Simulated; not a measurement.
Geometry (Å), basis STO-3G:
```xyz
2

C      0.00000     0.00000    -0.16250
H      0.00000     0.00000     0.97501
```

Output of a run of the program:

```
Functional definition: PBE0
integrals: 0.00 GiB planned
71 factors; integrals over basis functions are off by at most 1.6e-5 eV
mean field: 0.04 GiB planned
mean field evaluation 1: about -1022.4873 eV, gradient 2.8e0 eV
mean field evaluation 2: about -1022.5139 eV, gradient 6.0e-1 eV
mean field evaluation 4: about -1022.5073 eV, gradient 1.3e-1 eV
mean field evaluation 8: about -1022.5074 eV, gradient 2.6e-7 eV
mean field -1022.50736679 eV, -37.5764526491 hartree, gradient 3.1e-7 eV, S^2 0.000000; 0 other end points of the search recorded, 0 dependent functions left out
reference -1022.50737501 eV, -37.5764529511 hartree; 3, 3 occupied and 3, 3 virtual orbitals, 71 factors
Total energy: -1022.50737501 eV, -37.5764529511 hartree
```

Q: Write an input that produces this run.

A: This is not unique; one that fits is 
Input:
```yaml
crystal:
  periodic: [false, false, false]
  atoms:
    - {symbol: C, position_ang: [-0.00000000, -0.00000000, -0.16250200]}
    - {symbol: H, position_ang: [0.00000000, 0.00000000, 0.97501202]}
basis:
  gaussian:
    orbitals: STO-3G
hamiltonian:
  xc: {name: PBE0}
total_charge: 1
```
